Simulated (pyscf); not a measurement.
Elementary routes open to HB=O (SMILES B=O) + H• (SMILES [H]) in the gas phase (doublet surface):
A. [HB–OH]• (SMILES [BH]O) (none broken; H–O formed)
B. [B=O]• (SMILES [B]=O) + H₂ (SMILES [H][H]) (B–H broken; H–H formed)

PySCF, gas phase, ωB97X-D3(BJ)/def2-SVP geometries.

**Question.** Rank the routes by free-energy barrier at 1200 K, lowest first, for ωB97M-D3(BJ)/def2-TZVP energies (ideal gas, 1 atm, RRHO with modes under 100 cm⁻¹ raised to 100, one conformer, R ln 2 for chiral ones without a mode under 150 cm⁻¹).

**Answer.** B (40.1 kcal/mol), A (44.0 kcal/mol)

Route B is the fastest of these. Its saddle is almost linear but was counted as a bent rotor, which swaps one soft bend for a rotation about the axis and makes its barrier at 1200 K too high. The true lead of B is therefore larger than these figures show, and the order stands. The most stable products are those of B (ΔG = +6.5 kcal/mol), so kinetics and thermodynamics agree. At 298 K B is still the fastest. Only these routes are compared; each barrier is that of the saddle found, and lower ones may exist.
